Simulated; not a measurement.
# SiN (doublet): inputs that go wrong

1 input is run for SiN (doublet) as typed; the log has to tell whether the result can be used and what must change.

Computed with an electronic-structure code, Gaussian basis. Level: the settings change from run to run.

### 1 The geometry

The geometry is a PBE0/def2-TZVP stationary point (not a proven minimum) of the parent state, kept for this charge and spin.

2 atoms, charge 0, spin multiplicity 2.

Atoms are counted from 1 here; the program's logs count them from 0.

Bond lengths: Si1–N2 1.889 Å.

As a file:

```xyz
2
charge 0, multiplicity 2
Si    0.0000    0.0000    0.0000
N     0.0000    0.0000    1.8891
```

### 2 Input 1

in.yaml

```yaml
crystal:
  periodic: [false, false, false]
  atoms:
    - {symbol: Si, position_ang: [0.000000, 0.000000, 0.000000]}
    - {symbol: N, position_ang: [0.000000, 0.000000, 1.889128]}
basis:
  gaussian: {orbitals: cc-pVDZ}
magnetization: {spin_polarized: false, initial_magnetization: 1}
correlation: {method: dmrg, electrons: valence}
scf: {lower_state_search: off}
```

Started as:

```bash
> dft run in.yaml --threads 1 --pin off --events-out ev --progress --plain --max-ram 2393MiB
```

The log of the run:

```text
Error: YAML parse error: error: line 9 column 23: unknown variant `dmrg`, expected one of mp2, rpa, ccsd, ccsd_t, bccd, bccd_t, ccsdt, ccsdt_q, ccsdt_q_b, ccsdtq, fci, sc_nevpt2, fic_nevpt4_sd, fic_mrcisd_q, fic_mrcisd_q_relaxed
  --> <input>:9:23
   |
 7 |   gaussian: {orbitals: cc-pVDZ}
 8 | magnetization: {spin_polarized: false, initial_magnetization: 1}
 9 | correlation: {method: dmrg, electrons: valence}
   |                       ^ unknown variant `dmrg`, expected one of mp2, rpa, ccsd, ccsd_t, bccd, bccd_t, ccsdt, ccsdt_q, ccsdt_q_b, ccsdtq, fci, sc_nevpt2, fic_nevpt4_sd, fic_mrcisd_q, fic_mrcisd_q_relaxed
10 | scf: {lower_state_search: off}
   |
```

Run time: 0.03 s. Hardware: 1 thread of Arm Neoverse V1, shared host.

Diagnosis: The run was refused. The method's name isn't one that the program knows. To mend it, name one from the list in the message.

### 3 How the runs ended

| input | level | ended | cause | time |
| --- | --- | --- | --- | --- |
| 1 | 'dmrg'/cc-pVDZ | refused | the method's name isn't one that the program knows | 0.03 s |

1 refused.
